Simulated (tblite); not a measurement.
# One shape, several levels: CH4O3S (methanesulfonic acid)

Wanted: a comparison of 3 runs (GFN2-xTB, GFN1-xTB, IPEA1-xTB) of CH4O3S (methanesulfonic acid). 

The results are computed with tblite 0.8.0.

17 further runs of the same task are left out: 17 set aside as unsound or not needed.

**1. Starting point**

CH4O3S: 9 atoms, total charge 0, spin state singlet. As SMILES, `CS(=O)(=O)O`. The S2–O4 distance was set to 2.559 Å, away from the relaxed value. At this shape a bond of the SMILES string is far longer than usual.

Bond lengths: C1–S2 1.760 Å, S2–O3 1.430 Å, S2–O5 1.596 Å, C1–H6 1.088 Å, C1–H7 1.090 Å, C1–H8 1.088 Å, O5–H9 0.966 Å. Angles: C1–S2–O3 109.4°, C1–S2–O5 101.2°, O3–S2–O5 107.1°, S2–C1–H6 108.6°, S2–C1–H7 106.6°, S2–C1–H8 109.3°, S2–O5–H9 107.8°, H6–C1–H7 110.4°, H6–C1–H8 111.4°, H7–C1–H8 110.5°.

**2. Energy and gradient at GFN2-xTB (run 1)**

run.py reads:

```python
import json
import numpy as np
from ase import Atoms
from ase.units import Bohr
from tblite.ase import TBLite
from ase.units import kJ, mol as mol_
from ase.units import Debye

atoms = Atoms(["C", "S", "O", "O", "O", "H", "H", "H", "H"], positions=Bohr * np.array([
    [-2.610029, -1.868654, 0.024094],
    [0.271047, -1.061552, 1.476726],
    [1.363309, -3.267051, 2.593555],
    [2.783756, 1.745729, -1.553355],
    [-0.683076, 0.697972, 3.734004],
    [-3.553003, -0.139743, -0.569847],
    [-2.139865, -3.027434, -1.612031],
    [-3.764652, -2.933514, 1.352194],
    [-0.434388, -0.214577, 5.295863],
]))
start = atoms.get_positions()

atoms.calc = TBLite(method="GFN2-xTB", multiplicity=1, accuracy=0.1)
print(f"Energy: {atoms.get_potential_energy() / (kJ / mol_):.6f} kJ/mol")
print(f"Dipole: {np.linalg.norm(atoms.get_dipole_moment()) / Debye:.4f} D")
for a, q in zip(atoms, atoms.get_charges()):
    print(f"{a.symbol}{a.index + 1} {q:+.4f}")
print("Forces (eV/angstrom):")
for a, F in zip(atoms, atoms.get_forces()):
    print(f"{a.symbol:<2} {F[0]:11.6f} {F[1]:11.6f} {F[2]:11.6f}")
json.dump(dict(energy=atoms.get_potential_energy(), forces=atoms.get_forces().tolist(), dipole=atoms.get_dipole_moment().tolist(), charges=atoms.get_charges().tolist(),
               symbols=atoms.get_chemical_symbols(), start=start.tolist(), final=atoms.positions.tolist()), open("results.json", "w"))
```

Started as:

```bash
$ python run.py
```

The log of the run:

```text
------------------------------------------------------------
  cycle        total energy    energy error   density error
------------------------------------------------------------
      1     -18.75246551219  -1.8859934E+01   3.6712862E-01
      2     -19.18211802418  -4.2965251E-01   2.4376964E-01
      3     -19.37440511680  -1.9228709E-01   1.5169401E-01
      4     -19.38093618921  -6.5310724E-03   6.0675790E-02
      5     -19.37732939632   3.6067929E-03   5.1556113E-02
      6     -19.38846802994  -1.1138634E-02   1.2231626E-02
      7     -19.38840892997   5.9099960E-05   7.8196016E-03
      8     -19.38861053745  -2.0160748E-04   2.3757909E-03
      9     -19.38859184338   1.8694070E-05   2.6799128E-03
     10     -19.38860686086  -1.5017478E-05   2.0064830E-03
     11     -19.38862662975  -1.9768889E-05   7.9534433E-04
     12     -19.38862945669  -2.8269400E-06   2.0662690E-04
     13     -19.38862960986  -1.5317087E-07   3.1100678E-05
     14     -19.38862960312   6.7444255E-09   3.9189591E-05
     15     -19.38862961159  -8.4742879E-09   3.9490096E-06
     16     -19.38862961161  -1.9955593E-11   9.6678891E-07
------------------------------------------------------------

 total:                                   0.012 sec
Energy: -50904.840041 kJ/mol
Dipole: 6.8418 D
C1 -0.1978
S2 +0.9876
O3 -0.4986
O4 -0.5120
O5 -0.4692
H6 +0.1112
H7 +0.1118
H8 +0.1078
H9 +0.3592
Forces (eV/angstrom):
C    -1.351992   -0.479523   -0.595964
S     3.379255    2.395066   -2.238377
O     0.024624   -0.595527    0.243939
O    -1.462888   -1.651972    1.728396
O    -0.454388    0.082034    0.783163
H     0.058377   -0.137780    0.011923
H    -0.144313    0.081328    0.059842
H    -0.058307    0.009334   -0.115437
H     0.009632    0.297039    0.122516
```

Wall time 0.43 s (1 thread of Intel Xeon at 2.50GHz (Skylake/Cascade Lake), shared host).

**3. Energy and forces at GFN1-xTB (run 2)**

molecule.xyz reads:

```xyz
9
start geometry
C     -1.381168    -0.988849     0.012750
S      0.143432    -0.561749     0.781450
O      0.721432    -1.728849     1.372450
O      1.473100     0.923800    -0.822000
O     -0.361468     0.369351     1.975950
H     -1.880168    -0.073949    -0.301550
H     -1.132368    -1.602049    -0.853050
H     -1.992168    -1.552349     0.715550
H     -0.229868    -0.113549     2.802450
```

calc.py reads:

```python
import json
import numpy as np
from tblite.interface import Calculator
from tblite.interface import symbols_to_numbers

symbols = list(map(str, np.loadtxt("molecule.xyz", skiprows=2, usecols=0, dtype=str, ndmin=1)))
numbers = np.array(symbols_to_numbers(symbols))
positions = np.loadtxt("molecule.xyz", skiprows=2, usecols=(1, 2, 3), ndmin=2) / 0.529177210903

xtb = Calculator("GFN1-xTB", numbers, positions, charge=0, uhf=0)
xtb.set("verbosity", 0)
xtb.set("accuracy", 0.1)
xtb.add("spin-polarization", 1.0)
sp = xtb.singlepoint()

print(f"total energy: {sp.get('energy') * 27.211386:.8f} eV")
eps = np.atleast_2d(sp.get("orbital-energies")) * 27.211386
occ = np.atleast_2d(sp.get("orbital-occupations"))
filled = occ.sum(axis=0) if eps.shape[0] == 1 else occ[0]
homo = np.nonzero(filled > 0.5)[0].max()
print("  MO   occupation   energy/eV")
for i in range(max(0, homo - 4), min(eps.shape[1], homo + 5)):
    print(f"{i + 1:4d} {filled[i]:10.4f} {eps[0, i]:12.4f}")
mu = sp.get("dipole") * 2.541746
print(f"|mu|: {np.linalg.norm(mu):.4f} D, components " + " ".join(f"{c:.4f}" for c in mu))
q = sp.get("charges")
g = sp.get("gradient")
print("atom     charge      dE/dx        dE/dy        dE/dz   (Eh/bohr)")
for i, s in enumerate(symbols):
    print(f"{s:<2}{i + 1:<3} {q[i]:9.4f} {g[i, 0]:12.7f} {g[i, 1]:12.7f} {g[i, 2]:12.7f}")
print(f"gradient norm {np.linalg.norm(g):.6f} Eh/bohr")
out = {k: np.asarray(sp.get(k)).tolist() for k in ("energy", "gradient", "charges", "dipole", "orbital-energies", "orbital-occupations")}
out.update(symbols=symbols, positions=(positions * 0.529177210903).tolist())
json.dump(out, open("results.json", "w"))
```

Started as:

```bash
$ python calc.py
```

The log of the run:

```text
total energy: -591.45116130 eV
  MO   occupation   energy/eV
  12     1.0000     -16.0235
  13     1.0000     -15.6626
  14     1.0000     -14.1133
  15     0.9999     -12.8523
  16     0.9999     -12.8510
  17     0.0002     -12.3857
  18     0.0000      -8.1589
  19     0.0000      -7.5534
  20     0.0000      -5.3661
|mu|: 7.3225 D, components -6.0310 -2.9177 2.9551
atom     charge      dE/dx        dE/dy        dE/dz   (Eh/bohr)
C 1      0.0135    0.0151186    0.0055235    0.0098007
S 2      0.4937   -0.0357832   -0.0465349    0.0358195
O 3     -0.3432   -0.0079872    0.0204273   -0.0039530
O 4     -0.4228    0.0278417    0.0302349   -0.0326625
O 5     -0.4136    0.0060145   -0.0034909   -0.0036916
H 6      0.0917   -0.0020296    0.0006948   -0.0011748
H 7      0.0929   -0.0006523   -0.0013833   -0.0012734
H 8      0.0814   -0.0008771   -0.0010741    0.0000465
H 9      0.4066   -0.0016454   -0.0043972   -0.0029113
gradient norm 0.091877 Eh/bohr
```

Wall time 0.43 s (1 thread of Intel Xeon at 2.50GHz (Skylake/Cascade Lake), shared host).

**4. Energy and gradient at IPEA1-xTB (run 3)**

script.py reads:

```python
import json
import numpy as np
from tblite.interface import Calculator

symbols = ["C", "S", "O", "O", "O", "H", "H", "H", "H"]
numbers = np.array([6, 16, 8, 8, 8, 1, 1, 1, 1])
positions = np.array([  # bohr
    [-2.610029, -1.868654, 0.024094],
    [0.271047, -1.061552, 1.476726],
    [1.363309, -3.267051, 2.593555],
    [2.783756, 1.745729, -1.553355],
    [-0.683076, 0.697972, 3.734004],
    [-3.553003, -0.139743, -0.569847],
    [-2.139865, -3.027434, -1.612031],
    [-3.764652, -2.933514, 1.352194],
    [-0.434388, -0.214577, 5.295863],
])

calculator = Calculator("IPEA1-xTB", numbers, positions, charge=0, uhf=0)
calculator.set("verbosity", 0)
calculator.set("accuracy", 0.1)
calculator.add("spin-polarization", 1.0)
result = calculator.singlepoint()

print(f"Energy: {result.get('energy'):.8f} Eh")
eps = np.atleast_2d(result.get("orbital-energies")) * 27.211386
occ = np.atleast_2d(result.get("orbital-occupations"))
filled = occ.sum(axis=0) if eps.shape[0] == 1 else occ[0]
homo = np.nonzero(filled > 0.5)[0].max()
print("  MO   occupation   energy/eV")
for i in range(max(0, homo - 4), min(eps.shape[1], homo + 5)):
    print(f"{i + 1:4d} {filled[i]:10.4f} {eps[0, i]:12.4f}")
mu = result.get("dipole") * 2.541746
print(f"|mu|: {np.linalg.norm(mu):.4f} D, components " + " ".join(f"{c:.4f}" for c in mu))
q = result.get("charges")
g = result.get("gradient")
print("atom     charge      dE/dx        dE/dy        dE/dz   (Eh/bohr)")
for i, s in enumerate(symbols):
    print(f"{s:<2}{i + 1:<3} {q[i]:9.4f} {g[i, 0]:12.7f} {g[i, 1]:12.7f} {g[i, 2]:12.7f}")
print(f"gradient norm {np.linalg.norm(g):.6f} Eh/bohr")
out = {k: np.asarray(result.get(k)).tolist() for k in ("energy", "gradient", "charges", "dipole", "orbital-energies", "orbital-occupations")}
out.update(symbols=symbols, positions=(positions * 0.529177210903).tolist())
json.dump(out, open("results.json", "w"))
```

Started as:

```bash
$ python script.py
```

The log of the run:

```text
Energy: -22.23881245 Eh
  MO   occupation   energy/eV
  12     1.0000     -14.8566
  13     1.0000     -14.2389
  14     1.0000     -12.8106
  15     1.0000     -11.2491
  16     1.0000     -11.2340
  17     0.0000     -10.6102
  18     0.0000      -7.2573
  19     0.0000      -6.7231
  20     0.0000      -5.7650
|mu|: 7.3050 D, components -5.8312 -3.1128 3.1097
atom     charge      dE/dx        dE/dy        dE/dz   (Eh/bohr)
C 1     -0.0223    0.0211877    0.0025933    0.0214534
S 2      0.4143   -0.0364369   -0.0456057    0.0063217
O 3     -0.2358   -0.0124858    0.0131676    0.0095449
O 4     -0.3713    0.0367852    0.0398132   -0.0436983
O 5     -0.2499   -0.0020901    0.0008349    0.0049966
H 6      0.0712   -0.0024329    0.0020093   -0.0012887
H 7      0.0717   -0.0009871   -0.0021934   -0.0020811
H 8      0.0774   -0.0034303   -0.0014422   -0.0019494
H 9      0.2447   -0.0001098   -0.0091771    0.0067010
gradient norm 0.099147 Eh/bohr
```

Run time: 0.4 s. Hardware: 1 thread of Intel Xeon at 2.50GHz (Skylake/Cascade Lake), shared host.

**5. All runs side by side**

```csv
run,level,spin polarization,energy (Eh),dipole moment (D),largest force (eV/Å),wall time
1,GFN2-xTB,–,-19.388629,6.84,4.708,0.43 s
2,GFN1-xTB,1,-21.735429,7.32,3.536,0.43 s
3,IPEA1-xTB,1,-22.238812,7.31,3.580,0.4 s
```

**6. Summary of results**

| quantity | value |
| --- | --- |
| run 3: total energy | -22.23881 Eh |
| run 3: dipole moment | 7.31 D |
| run 3: HOMO energy | -11.23 eV |
| run 3: LUMO energy | -10.61 eV |
| run 3: HOMO–LUMO gap | 0.62 eV |
| run 3: largest force on an atom | 3.580 eV/Å |

In words: The dipole moment (its size) runs from 6.84 D (GFN2-xTB) to 7.32 D (GFN1-xTB). Force-field and semi-empirical energies have zeros of their own, so their totals don't compare. All runs together took 1.3 s, the longest 0.43 s.
